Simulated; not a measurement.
Breaking the S1–S2 bond in S2 (multiplicity 3 held). Energies count from the point at 1.904 Å.


U- levels take the lowest unrestricted solution at each point, which mixes spins at long bonds. Active spaces are followed from rest. Levels need not reach the same state.

Cores are frozen in the correlated methods.

Programs: an electronic-structure code with Gaussian orbitals. Values without a source in brackets are computed.

Energies in eV.

```
R (Å)  U-CCSD/cc-pV(D+d)Z  CASSCF(12,8)/cc-pV(D+d)Z  FIC-NEVPT4(SD) on CASSCF(12,8)/cc-pV(D+d)Z  FIC-MRCISD+Q on CASSCF(12,8)/cc-pV(D+d)Z
-----  ------------------  ------------------------  ------------------------------------------  ----------------------------------------
1.523                4.77                      4.98                                        4.90                                      4.90
1.713                0.85                      0.99                                        0.92                                      0.92
1.904                0.00                      0.00                                        0.00                                      0.00
2.094                0.43                      0.24                                        0.31                                      0.31
2.284                1.27                      0.90                                        1.03                                      1.03
2.570                2.55                      1.96                                        2.18                                      2.16
2.856                3.42                      2.73                                        3.02                                      3.00
3.331                3.86                      3.17                                        3.57                                      3.54
3.807                3.92                      3.21                                        3.65                                      3.62
4.378                3.94                      3.21                                        3.66                                      3.63
5.140                3.95                      3.22                                        3.67                                      3.64
6.092                3.95                      3.22                                        3.67                                      3.65
7.615                3.96                      3.22                                        3.68                                      3.65
```

Doubts at one or more of the structures used: T1 above 0.05 (U-CCSD/cc-pV(D+d)Z); a spin-contaminated determinant (U-CCSD/cc-pV(D+d)Z); the program's own flag: large difference (U-CCSD/cc-pV(D+d)Z).
